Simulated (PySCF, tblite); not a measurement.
# C₂H₈Ge: bond homolysis

Aim: compute the bond homolysis of C₂H₈Ge (`[CH3][GeH2][CH3]`).

Computed with tblite 0.8.0 and PySCF 2.14.0 and routines of our own; the level stands in each step. Atoms count from 0.

### Step 1. The system as given

11 atoms, charge 0, multiplicity 1; geometry from: start built from the parent or by distance geometry.

### Step 2. Optimising the geometry with GFN2-xTB

The job: settings as JSON, then the geometry in Å.

```
{"job": {"kind": "relax", "xc": "GFN2-xTB", "basis": "xTB"}, "charge": 0, "multiplicity": 1}
C      1.582900     0.547100    -0.096100
Ge     0.086400    -0.696400    -0.039100
C     -1.619400     0.114600     0.108100
H      2.285500     0.440600     0.727000
H      1.219100     1.611400    -0.064500
H      2.049200     0.387700    -1.090900
H      0.296200    -1.621400     1.204600
H      0.127500    -1.629200    -1.240300
H     -2.242100    -0.522700     0.779300
H     -1.604900     1.154000     0.535800
H     -2.169500     0.219700    -0.875700
```

On the command line:

```sh
$ OMP_NUM_THREADS=1 python redox_run.py task.json out
```

This one command runs all jobs of the session in turn.

Log:

```text
step      E/eV     max force
  0    -279.04572    2.505
  1    -279.20127    0.615
  2    -279.22804    0.447
  3    -279.23822    0.386
  4    -279.25547    0.344
  5    -279.26367    0.284
  6    -279.26902    0.188
  7    -279.27223    0.186
  8    -279.27481    0.148
  9    -279.27600    0.115
 10    -279.27660    0.050
 11    -279.27692    0.052
 12    -279.27723    0.061
 13    -279.27757    0.066
 14    -279.27792    0.050
 15    -279.27826    0.057
 16    -279.27871    0.071
 17    -279.27937    0.118
 18    -279.28019    0.128
 19    -279.28085    0.082
 20    -279.28123    0.049
 21    -279.28153    0.060
 22    -279.28199    0.081
 23    -279.28271    0.105
 24    -279.28355    0.086
 25    -279.28430    0.080
 26    -279.28497    0.094
 27    -279.28577    0.089
 28    -279.28701    0.105
 29    -279.28852    0.112
 30    -279.28970    0.085
 31    -279.29059    0.090
 32    -279.29122    0.115
 33    -279.29189    0.089
 34    -279.29268    0.094
 35    -279.29346    0.106
 36    -279.29457    0.132
 37    -279.29580    0.142
 38    -279.29697    0.092
 39    -279.29762    0.078
 40    -279.29811    0.086
 41    -279.29881    0.107
 42    -279.29844    0.202
 43    -279.30035    0.127
 44    -279.30101    0.085
 45    -279.30224    0.104
 46    -279.30278    0.116
 47    -279.30444    0.134
 48    -279.30604    0.141
 49    -279.30752    0.059
 50    -279.30785    0.060
 51    -279.30805    0.055
 52    -279.30830    0.070
 53    -279.30862    0.071
 54    -279.30903    0.051
 55    -279.30938    0.048
 56    -279.30964    0.045
 57    -279.30982    0.030
 58    -279.30991    0.021
 59    -279.30996    0.016
 60    -279.30999    0.013
 61    -279.31002    0.012
 62    -279.31004    0.011
 63    -279.31005    0.011
 64    -279.31008    0.011
 65    -279.31012    0.019
 66    -279.31018    0.026
 67    -279.31025    0.022
 68    -279.31032    0.025
 69    -279.31037    0.024
 70    -279.31046    0.030
 71    -279.31067    0.063
 72    -279.31114    0.119
 73    -279.31180    0.170
 74    -279.31309    0.167
 75    -279.31395    0.278
 76    -279.31241    0.271
 77    -279.31732    0.169
 78    -279.31848    0.087
 79    -279.31944    0.077
 80    -279.32193    0.158
 81    -279.32463    0.224
 82    -279.32277    0.369
 83    -279.32816    0.085
 84    -279.32981    0.104
 85    -279.32609    0.425
 86    -279.33158    0.099
 87    -279.33259    0.085
 88    -279.31300    0.806
 89    -279.33426    0.075
 90    -279.33538    0.073
 91    -279.32507    0.618
 92    -279.33749    0.064
 93    -279.33877    0.065
 94    -279.32477    0.638
 95    -279.34023    0.063
 96    -279.34116    0.060
 97    -279.33802    0.315
 98    -279.34264    0.052
 99    -279.34333    0.045
100    -279.34365    0.125
101    -279.34452    0.042
102    -279.34490    0.042
103    -279.34587    0.096
104    -279.34629    0.053
105    -279.34666    0.062
106    -279.34741    0.049
107    -279.34786    0.053
108    -279.34804    0.033
109    -279.34814    0.046
110    -279.34823    0.028
111    -279.34829    0.011
112    -279.34831    0.013
113    -279.34834    0.014
114    -279.34838    0.016
115    -279.34844    0.018
116    -279.34849    0.020
117    -279.34852    0.017
118    -279.34853    0.011
119    -279.34854    0.008
```

Along the way: (not every step is listed) (the energy doesn't fall at every step)

```tsv
step	energy from step 0 (eV)	largest force (eV/Å)
0	0.0000	2.5046
1	-0.1556	0.6149
2	-0.1823	0.4469
3	-0.1925	0.3863
4	-0.2097	0.3445
5	-0.2179	0.2837
6	-0.2233	0.1883
7	-0.2265	0.1858
8	-0.2291	0.1484
18	-0.2345	0.1278
28	-0.2413	0.1054
38	-0.2512	0.0918
48	-0.2603	0.1406
58	-0.2642	0.0206
68	-0.2646	0.0246
78	-0.2728	0.0873
88	-0.2673	0.8062
98	-0.2969	0.0524
108	-0.3023	0.0333
114	-0.3027	0.0158
115	-0.3027	0.0176
116	-0.3028	0.0198
117	-0.3028	0.0166
118	-0.3028	0.0110
119	-0.3028	0.0083
```

Distances of close pairs at the start and the end, largest changes first:

```tsv
bond	before (Å)	after (Å)	change (Å)
Ge1–C2	1.895	1.968	+0.074
Ge1–H6	1.564	1.506	-0.058
C2–H10	1.132	1.087	-0.045
C0–H4	1.125	1.087	-0.038
C2–H9	1.124	1.087	-0.037
C2–H8	1.116	1.086	-0.029
C0–H5	1.110	1.087	-0.023
C0–Ge1	1.947	1.968	+0.022
```

The final coordinates are the input of the step that follows.

### Step 3. Infrared spectrum with GFN2-xTB

The job: settings as JSON, then the geometry in Å.

```
{"job": {"kind": "ir", "xc": "GFN2-xTB", "basis": "xTB"}, "charge": 0, "multiplicity": 1}
C      1.551783     0.565028    -0.176488
Ge     0.117364    -0.737079     0.170646
C     -1.654721     0.103754     0.008518
H      2.534834     0.113855    -0.075375
H      1.488407     1.395950     0.522025
H      1.465507     0.965257    -1.183677
H      0.281435    -1.330240     1.544737
H      0.227797    -1.892118    -0.788558
H     -2.452805    -0.610112     0.192301
H     -1.756760     0.917069     0.723043
H     -1.791993     0.513976    -0.989099
```

Log:

```text
mode    cm-1     km/mol
  1     127.0      0.00
  2     138.6      0.06
  3     160.3      1.19
  4     390.7     36.31
  5     563.5      0.00
  6     574.2     22.30
  7     604.5     93.02
  8     625.5     62.59
  9     802.9    240.46
 10     810.8    192.68
 11     811.2    187.71
 12     832.4      0.00
 13     861.3    106.28
 14    1333.6      2.42
 15    1333.8      5.94
 16    1462.6      0.04
 17    1463.9      0.00
 18    1467.1      0.06
 19    1469.7      0.08
 20    1945.3    314.28
 21    2000.0    576.24
 22    3009.9      1.64
 23    3011.3      7.87
 24    3012.7     67.76
 25    3014.5     35.00
 26    3023.4     24.99
 27    3024.1     25.65
ZPE 226.542  H(298)-E 245.267  G(298)-E 151.503 kJ/mol  S 314.49 J/(mol K)
```

The strongest bands and the atoms that carry them (share of the mass-weighted mode):

```tsv
cm⁻¹	km/mol	atoms
604	93.0	C0 30 %, C2 30 %, Ge1 22 %
803	240.5	H3 18 %, H6 17 %, H7 17 %, H8 15 %
811	192.7	H8 18 %, H3 16 %, H10 16 %, H5 15 %
811	187.7	H9 22 %, H4 22 %
861	106.3	H6 44 %, H7 44 %
1945	314.3	H6 51 %, H7 48 %
2000	576.2	H7 50 %, H6 48 %
3013	67.8	H4 37 %, H9 35 %, H5 18 %
```

### Step 4. Optimising the geometry at PBE0-D3(BJ)/def2-SVP

Settings changed since step 3:

```diff
@@ -1,2 +1,2 @@
-{"job": {"kind": "ir", "xc": "GFN2-xTB", "basis": "xTB"}, "charge": 0, "multiplicity": 1}
+{"job": {"xc": "PBE0", "basis": "def2-SVP", "d3": "d3bj", "grid": 1, "kind": "geom"}, "charge": 0, "multiplicity": 1}
 C      1.551783     0.565028    -0.176488
```

Log:

```text
step   0  E = -2157.35113114  max force = 0.016599
step   1  E = -2157.35302248  max force = 0.003867
step   2  E = -2157.35312229  max force = 0.000390
step   3  E = -2157.35312348  max force = 0.000080
optimisation converged
```

Run time: 14 s. Hardware: 1 thread of Arm Neoverse V1, shared host.

Step by step:

```tsv
step	energy from step 0 (eV)	largest force component (eV/Å)
0	0.0000	0.8536
1	-0.0515	0.1988
2	-0.0542	0.0201
3	-0.0542	0.0041
```

Close pairs (by a distance rule), those that changed most:

```tsv
bond	before (Å)	after (Å)	change (Å)
Ge1–H7	1.505	1.545	+0.040
Ge1–H6	1.506	1.545	+0.040
Ge1–C2	1.968	1.955	-0.013
C0–H3	1.086	1.100	+0.013
C0–Ge1	1.968	1.955	-0.013
C2–H8	1.086	1.100	+0.013
C0–H5	1.087	1.100	+0.013
C0–H4	1.087	1.100	+0.013
```

The final coordinates are the input of the step that follows.

```tsv
at the end point	value
point group (found at 0.08 Å tolerance)	C2v
rotational constants (GHz, main isotopes)	12.481, 5.514, 4.231
dipole moment (D)	0.73
```

### Step 5. Harmonic vibrations (C₂H₈Ge): PBE0-D3(BJ)/def2-SVP

The job: settings as JSON, then the geometry in Å.

```
{"job": {"xc": "PBE0", "basis": "def2-SVP", "d3": "d3bj", "grid": 2, "kind": "hessian"}, "charge": 0, "multiplicity": 1}
C      1.535500     0.563474    -0.174707
Ge     0.116186    -0.735991     0.169745
C     -1.639179     0.108530     0.007498
H      2.526043     0.096349    -0.076222
H      1.472390     1.397538     0.539756
H      1.443178     0.970395    -1.192518
H      0.280570    -1.319063     1.591386
H      0.225465    -1.902120    -0.838322
H     -2.441939    -0.618471     0.197575
H     -1.736970     0.930693     0.731748
H     -1.774861     0.518938    -1.004046
```

Log:

```text
coarse grid: 37552 points
cycle   1  E = -2157.3097565015  dE = -7.406e-01  |g| = 4.794e-01  |ddm| = 2.979e+00
cycle   2  E = -2157.2939889368  dE =  1.577e-02  |g| = 5.497e-01  |ddm| = 7.826e-01
cycle   3  E = -2157.3530136541  dE = -5.902e-02  |g| = 1.700e-02  |ddm| = 4.362e-01
cycle   4  E = -2157.3531078038  dE = -9.415e-05  |g| = 7.518e-03  |ddm| = 3.133e-02
cycle   5  E = -2157.3531227824  dE = -1.498e-05  |g| = 1.935e-03  |ddm| = 8.032e-03
cycle   6  E = -2157.3531234657  dE = -6.834e-07  |g| = 2.668e-04  |ddm| = 2.013e-03
final grid: 78432 points
cycle   7  E = -2157.3531231510  dE = -1.706e-08  |g| = 2.417e-04  |ddm| = 8.315e-04
cycle   8  E = -2157.3531231510  dE =  9.277e-11  |g| = 2.566e-04  |ddm| = 4.310e-04
cycle   9  E = -2157.3531231628  dE = -1.189e-08  |g| = 1.733e-05  |ddm| = 2.100e-04
cycle  10  E = -2157.3531231629  dE = -9.186e-11  |g| = 2.674e-06  |ddm| = 2.005e-05
converged SCF energy = -2157.3531231629

mode    cm-1
  1     135.2
  2     143.0
  3     175.2
  4     422.2
  5     574.0
  6     595.7
  7     612.3
  8     645.1
  9     841.1
 10     843.4
 11     845.7
 12     870.3
 13     890.2
 14    1251.2
 15    1258.1
 16    1431.9
 17    1432.9
 18    1438.9
 19    1442.6
 20    2129.0
 21    2131.8
 22    3065.8
 23    3065.9
 24    3174.8
 25    3175.2
 26    3179.1
 27    3179.2
ZPE 232.972  H(298)-E 251.319  G(298)-E 158.330 kJ/mol  S 311.89 J/(mol K)
```

It took 2.4 min on 1 thread of Arm Neoverse V1, shared host; peak memory 1.5 GiB.

Zero-point energy 232.97 kJ/mol (xTB gave 226.54).

### Step 6. Single point (C2H8Ge): M06-2X/def2-TZVP

Geometry: PBE0-D3(BJ)/def2-SVP.

Settings changed since step 5:

```diff
@@ -1,2 +1,2 @@
-{"job": {"xc": "PBE0", "basis": "def2-SVP", "d3": "d3bj", "grid": 2, "kind": "hessian"}, "charge": 0, "multiplicity": 1}
+{"job": {"kind": "sp", "xc": "M06-2X", "basis": "def2-TZVP", "grid": 3}, "charge": 0, "multiplicity": 1}
 C      1.535500     0.563474    -0.174707
```

Log:

```text
coarse grid: 37552 points
cycle   1  E = -2157.9807387049  dE = -6.693e-01  |g| = 4.786e-01  |ddm| = 2.214e+00
cycle   2  E = -2157.9878830858  dE = -7.144e-03  |g| = 4.597e-01  |ddm| = 4.761e-01
cycle   3  E = -2158.0133211043  dE = -2.544e-02  |g| = 1.637e-02  |ddm| = 2.202e-01
cycle   4  E = -2158.0134080113  dE = -8.691e-05  |g| = 3.382e-03  |ddm| = 2.711e-02
cycle   5  E = -2158.0134113249  dE = -3.314e-06  |g| = 1.038e-03  |ddm| = 4.362e-03
final grid: 127344 points
cycle   6  E = -2158.0140931862  dE = -5.686e-06  |g| = 1.665e-03  |ddm| = 1.030e-02
cycle   7  E = -2158.0140933812  dE = -1.951e-07  |g| = 1.449e-03  |ddm| = 2.046e-03
cycle   8  E = -2158.0140937884  dE = -4.072e-07  |g| = 1.050e-04  |ddm| = 8.530e-04
cycle   9  E = -2158.0140937918  dE = -3.341e-09  |g| = 4.278e-05  |ddm| = 1.412e-04
converged SCF energy = -2158.0140937918
```

Run time: 11 s. Hardware: 1 thread of Arm Neoverse V1, shared host; peak memory 0.83 GiB.

### Step 7. Optimising the geometry with GFN2-xTB

This step treats CH3 radical, labelled `[CH3]` (the label fixes atoms and charge, not where charge and spin sit).

The job: settings as JSON, then the geometry in Å.

```
{"job": {"kind": "relax", "xc": "GFN2-xTB", "basis": "xTB"}, "charge": 0, "multiplicity": 2}
C      1.551700     0.557400    -0.180000
H      2.515300     0.105000    -0.099200
H      1.489800     1.389900     0.542900
H      1.440700     0.985000    -1.213100
```

Log:

```text
step      E/eV     max force
  0     -96.60977    2.850
  1     -96.73562    1.710
  2     -96.83016    1.021
  3     -96.89872    0.709
  4     -96.94922    0.199
  5     -96.95087    0.162
  6     -96.95288    0.117
  7     -96.95333    0.033
  8     -96.95335    0.010
  9     -96.95335    0.010
```

Step by step:

```tsv
step	energy from step 0 (eV)	largest force (eV/Å)
0	0.0000	2.8501
1	-0.1258	1.7098
2	-0.2204	1.0205
3	-0.2889	0.7091
4	-0.3394	0.1985
5	-0.3411	0.1616
6	-0.3431	0.1172
7	-0.3436	0.0326
8	-0.3436	0.0105
9	-0.3436	0.0102
```

Distances of close pairs at the start and the end, largest changes first:

```tsv
bond	before (Å)	after (Å)	change (Å)
C0–H3	1.124	1.067	-0.056
C0–H2	1.104	1.067	-0.037
C0–H1	1.068	1.067	-0.000
```

The next job starts from the end point, and lists it.

### Step 8. Harmonic vibrations with GFN2-xTB

The job: settings as JSON, then the geometry in Å.

```
{"job": {"kind": "ir", "xc": "GFN2-xTB", "basis": "xTB"}, "charge": 0, "multiplicity": 2}
C      1.749800     0.759217    -0.237117
H      2.489030     0.005487    -0.079275
H      1.402630     1.348573     0.582319
H      1.356119     0.924025    -1.215326
```

Log:

```text
mode    cm-1     km/mol
  1     491.3     77.12
  2    1351.1      2.57
  3    1352.5      2.58
  4    3152.7      0.00
  5    3245.7     19.12
  6    3246.5     19.12
ZPE 76.800  H(298)-E 87.369  G(298)-E 29.309 kJ/mol  S 194.73 J/(mol K)
```

The strongest bands and the atoms that carry them (share of the mass-weighted mode):

```tsv
cm⁻¹	km/mol	atoms
491	77.1	H1 27 %, H2 27 %, H3 27 %, C0 20 %
1351	2.6	H1 56 %, H2 31 %
1352	2.6	H3 56 %, H2 30 %
3246	19.1	H1 47 %, H2 42 %, C0 10 %
3246	19.1	H3 61 %, H2 18 %, H1 11 %, C0 10 %
```

### Step 9. Geometry optimisation at PBE0-D3(BJ)/def2-SVP

This step treats CH3 radical, labelled `[CH3]` (the label fixes atoms and charge, not where charge and spin sit).

The job: settings as JSON, then the geometry in Å.

```
{"job": {"xc": "PBE0", "basis": "def2-SVP", "d3": "d3bj", "grid": 1, "kind": "geom"}, "charge": 0, "multiplicity": 2}
C      1.749800     0.759217    -0.237117
H      2.489030     0.005487    -0.079275
H      1.402630     1.348573     0.582319
H      1.356119     0.924025    -1.215326
```

Log:

```text
step   0  E = -39.75282922  max force = 0.015910
step   1  E = -39.75392438  max force = 0.000654
step   2  E = -39.75392655  max force = 0.000041
optimisation converged
```

Wall time 0.77 s (1 thread of Arm Neoverse V1, shared host).

Along the way:

```tsv
step	energy from step 0 (eV)	largest force component (eV/Å)
0	0.0000	0.8181
1	-0.0298	0.0336
2	-0.0299	0.0021
```

Close pairs (by a distance rule), those that changed most:

```tsv
bond	before (Å)	after (Å)	change (Å)
C0–H3	1.067	1.090	+0.023
C0–H2	1.067	1.090	+0.023
C0–H1	1.067	1.090	+0.023
```

The final coordinates are the input of the step that follows.

```tsv
at the end point	value
point group (found at 0.08 Å tolerance)	D3h
rotational constants (GHz, main isotopes)	281.2, 281.2, 140.6
dipole moment (D)	0.00
⟨S²⟩	0.754
```

### Step 10. Harmonic vibrations (CH3 radical): PBE0-D3(BJ)/def2-SVP

The job: settings as JSON, then the geometry in Å.

```
{"job": {"xc": "PBE0", "basis": "def2-SVP", "d3": "d3bj", "grid": 2, "kind": "hessian"}, "charge": 0, "multiplicity": 2}
C      1.749371     0.759249    -0.237407
H      2.504609    -0.010401    -0.075533
H      1.395519     1.360695     0.600485
H      1.347678     0.927369    -1.237089
```

Log:

```text
coarse grid: 2952 points
cycle   1  E = -39.7410471497  dE = -1.972e-01  |g| = 9.853e-02  |ddm| = 1.180e+00
cycle   2  E = -39.7441251958  dE = -3.078e-03  |g| = 7.625e-02  |ddm| = 1.638e-01
cycle   3  E = -39.7474099199  dE = -3.285e-03  |g| = 1.060e-02  |ddm| = 7.501e-02
cycle   4  E = -39.7475110945  dE = -1.012e-04  |g| = 1.925e-03  |ddm| = 1.485e-02
cycle   5  E = -39.7475176484  dE = -6.554e-06  |g| = 2.660e-04  |ddm| = 4.977e-03
final grid: 27328 points
cycle   6  E = -39.7539282659  dE = -5.132e-06  |g| = 2.011e-03  |ddm| = 5.130e-03
cycle   7  E = -39.7539286577  dE = -3.918e-07  |g| = 1.859e-03  |ddm| = 3.416e-03
cycle   8  E = -39.7539305794  dE = -1.922e-06  |g| = 3.989e-05  |ddm| = 1.635e-03
cycle   9  E = -39.7539305821  dE = -2.725e-09  |g| = 1.071e-05  |ddm| = 8.813e-05
cycle  10  E = -39.7539305824  dE = -2.110e-10  |g| = 1.796e-06  |ddm| = 2.929e-05
cycle  11  E = -39.7539305824  dE = -3.240e-12  |g| = 3.576e-07  |ddm| = 3.256e-06
converged SCF energy = -39.7539305824

mode    cm-1
  1     471.4
  2    1373.0
  3    1373.2
  4    3121.6
  5    3329.6
  6    3329.8
ZPE 77.748  H(298)-E 88.354  G(298)-E 30.073 kJ/mol  S 195.47 J/(mol K)
```

Wall time 4 s (1 thread of Arm Neoverse V1, shared host).

Zero-point energy 77.75 kJ/mol (xTB gave 76.80).

### Step 11. Relaxing the molecule with GFN2-xTB

This step treats CH₅Ge radical, labelled `[CH3][GeH2]` (the label fixes atoms and charge, not where charge and spin sit).

The job: settings as JSON, then the geometry in Å.

```
{"job": {"kind": "relax", "xc": "GFN2-xTB", "basis": "xTB"}, "charge": 0, "multiplicity": 2}
Ge     0.132400    -0.742100     0.164500
C     -1.649900     0.117200    -0.015500
H      0.298000    -1.326700     1.594600
H      0.223000    -1.887500    -0.858900
H     -2.445200    -0.622300     0.208900
H     -1.748000     0.929000     0.723000
H     -1.774400     0.524800    -1.015100
```

Log:

```text
step      E/eV     max force
  0    -178.20485    0.978
  1    -178.23308    0.783
  2    -178.25753    0.455
  3    -178.27027    0.435
  4    -178.27883    0.226
  5    -178.28223    0.201
  6    -178.28663    0.293
  7    -178.29088    0.313
  8    -178.29415    0.224
  9    -178.29599    0.119
 10    -178.29698    0.097
 11    -178.29774    0.092
 12    -178.29838    0.076
 13    -178.29879    0.094
 14    -178.29913    0.079
 15    -178.29943    0.062
 16    -178.29966    0.049
 17    -178.29980    0.034
 18    -178.29990    0.037
 19    -178.29997    0.022
 20    -178.30002    0.021
 21    -178.30006    0.020
 22    -178.30011    0.033
 23    -178.30016    0.029
 24    -178.30018    0.012
 25    -178.30018    0.004
```

Step by step:

```tsv
step	energy from step 0 (eV)	largest force (eV/Å)
0	0.0000	0.9775
1	-0.0282	0.7833
2	-0.0527	0.4549
3	-0.0654	0.4348
4	-0.0740	0.2261
5	-0.0774	0.2008
6	-0.0818	0.2928
7	-0.0860	0.3129
8	-0.0893	0.2239
9	-0.0911	0.1186
10	-0.0921	0.0966
11	-0.0929	0.0921
12	-0.0935	0.0759
13	-0.0939	0.0941
14	-0.0943	0.0786
15	-0.0946	0.0621
16	-0.0948	0.0488
17	-0.0950	0.0338
18	-0.0951	0.0367
19	-0.0951	0.0224
20	-0.0952	0.0209
21	-0.0952	0.0200
22	-0.0953	0.0334
23	-0.0953	0.0295
24	-0.0953	0.0122
25	-0.0953	0.0045
```

Distances of close pairs at the start and the end, largest changes first:

```tsv
bond	before (Å)	after (Å)	change (Å)
Ge0–H3	1.539	1.562	+0.023
C1–H4	1.109	1.087	-0.022
Ge0–C1	1.987	2.008	+0.022
C1–H5	1.102	1.086	-0.016
Ge0–H2	1.554	1.562	+0.008
C1–H6	1.087	1.086	-0.001
```

The final coordinates are the input of the step that follows.

### Step 12. Infrared spectrum with GFN2-xTB

The job: settings as JSON, then the geometry in Å.

```
{"job": {"kind": "ir", "xc": "GFN2-xTB", "basis": "xTB"}, "charge": 0, "multiplicity": 2}
Ge     0.204699    -0.662197     0.142947
C     -1.633265     0.134286    -0.003755
H      0.225319    -1.367645     1.536136
H      0.172262    -1.913470    -0.790687
H     -2.348625    -0.657857     0.202595
H     -1.772163     0.935724     0.715862
H     -1.812288     0.523484    -1.001670
```

Log:

```text
mode    cm-1     km/mol
  1     163.3      2.01
  2     484.6     13.79
  3     520.8     27.84
  4     542.1     45.48
  5     776.6    123.01
  6     783.2    103.07
  7     824.9    291.03
  8    1264.2      5.69
  9    1438.2      0.04
 10    1453.8      0.32
 11    1534.3    440.31
 12    1682.2    899.59
 13    3000.8     13.83
 14    3022.7     19.87
 15    3025.5     31.28
ZPE 122.721  H(298)-E 136.660  G(298)-E 52.261 kJ/mol  S 283.07 J/(mol K)
```

Which atoms move in the most intense modes:

```tsv
cm⁻¹	km/mol	atoms
521	27.8	C1 70 %, Ge0 15 %
542	45.5	H2 32 %, H3 32 %, H4 19 %
777	123.0	H4 36 %, H2 18 %, H3 15 %, C1 13 %
783	103.1	H5 33 %, H6 30 %, C1 16 %
825	291.0	H3 46 %, H2 46 %
1534	440.3	H2 49 %, H3 49 %
1682	899.6	H3 50 %, H2 49 %
3026	31.3	H6 54 %, H5 37 %
```

### Step 13. Geometry optimisation at PBE0-D3(BJ)/def2-SVP

This step treats CH5Ge radical, labelled `[CH3][GeH2]` (the label fixes atoms and charge, not where charge and spin sit).

Settings changed since step 12:

```diff
@@ -1,2 +1,2 @@
-{"job": {"kind": "ir", "xc": "GFN2-xTB", "basis": "xTB"}, "charge": 0, "multiplicity": 2}
+{"job": {"xc": "PBE0", "basis": "def2-SVP", "d3": "d3bj", "grid": 1, "kind": "geom"}, "charge": 0, "multiplicity": 2}
 Ge     0.204699    -0.662197     0.142947
```

Log:

```text
step   0  E = -2117.46093463  max force = 0.023989
step   1  E = -2117.46532884  max force = 0.009802
step   2  E = -2117.46582819  max force = 0.002634
step   3  E = -2117.46593992  max force = 0.000378
step   4  E = -2117.46594113  max force = 0.000113
optimisation converged
```

It took 12 s on 1 thread of Arm Neoverse V1, shared host.

Along the way:

```tsv
step	energy from step 0 (eV)	largest force component (eV/Å)
0	0.0000	1.2336
1	-0.1196	0.5040
2	-0.1332	0.1354
3	-0.1362	0.0194
4	-0.1362	0.0058
```

Close pairs (by a distance rule), those that changed most:

```tsv
bond	before (Å)	after (Å)	change (Å)
Ge0–C1	2.008	1.960	-0.048
C1–H4	1.087	1.102	+0.014
Ge0–H2	1.562	1.548	-0.013
Ge0–H3	1.562	1.548	-0.013
C1–H6	1.086	1.099	+0.013
C1–H5	1.086	1.099	+0.013
```

The final coordinates are the input of the step that follows.

```tsv
at the end point	value
point group (found at 0.08 Å tolerance)	Cs
rotational constants (GHz, main isotopes)	68.606, 8.975, 8.623
dipole moment (D)	0.84
⟨S²⟩	0.752
```

[end of part 1 of 3]
